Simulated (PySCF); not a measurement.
Isomers of C3H8S, mass 76.035 u with the commonest isotopes. Method: PBE0-D3(BJ)/def2-SVP geometry optimisation, gas phase (PySCF 2.14.0). One conformer each, none proved a minimum here; rigid rotors.

**Question.** Order these by out-of-plane moment Σ m c² = (Ia + Ib − Ic)/2, largest first.
A. `[CH3:1][CH:2]([CH3:3])[SH:4]` with C1–C2–S4–H -64°
B. `[CH3:1][CH2:2][CH2:3][SH:4]` with C1–C2–C3–S4 -177°, C2–C3–S4–H -64°
C. `[CH3:1][CH2:2][S:3][CH3:4]` with C1–C2–S3–C4 -70° (ethyl methyl sulfide)

**Answer.** C (11.61 u·Å²), A (9.27 u·Å²), B (6.06 u·Å²).

**Question.** Order these by rotational constant B, largest first.
A. `[CH3:1][CH2:2][CH2:3][SH:4]` with C1–C2–C3–S4 -177°, C2–C3–S4–H -64°
B. `[CH3:1][CH2:2][S:3][CH3:4]` with C1–C2–S3–C4 -70° (ethyl methyl sulfide)
C. `[CH3:1][CH:2]([CH3:3])[SH:4]` with C1–C2–S4–H -64°

**Answer.** C (4409 MHz), B (3891 MHz), A (2341 MHz).

**Question.** Order these by rotational constant A, largest first.
A. `[CH3:1][CH:2]([CH3:3])[SH:4]` with C1–C2–S4–H -64°
B. `[CH3:1][CH2:2][S:3][CH3:4]` with C1–C2–S3–C4 -70° (ethyl methyl sulfide)
C. `[CH3:1][CH2:2][CH2:3][SH:4]` with C1–C2–C3–S4 -177°, C2–C3–S4–H -64°

**Answer.** C (24087 MHz), B (9708 MHz), A (7894 MHz).

```csv
SMILES,point group,Ia (u·Å²),Ib (u·Å²),Ic (u·Å²),κ,μa (D),μb (D),μc (D)
CC(C)S,Cs,64.02,114.64,160.11,-0.47,1.56,0.01,0.47
CCCS,–,20.98,215.87,224.73,-0.99,1.49,0.03,0.77
CCSC,C1,52.06,129.88,158.73,-0.78,0.71,1.25,0.66
```

Run times: 3 timed runs behind this (PBE0-D3(BJ)/def2-SVP geometry optimisation; inputs of 12 atoms) took 12 to 24 s of wall time each, on one thread of Arm Neoverse V1 (where recorded). Some hosts were shared, so the times are rough.
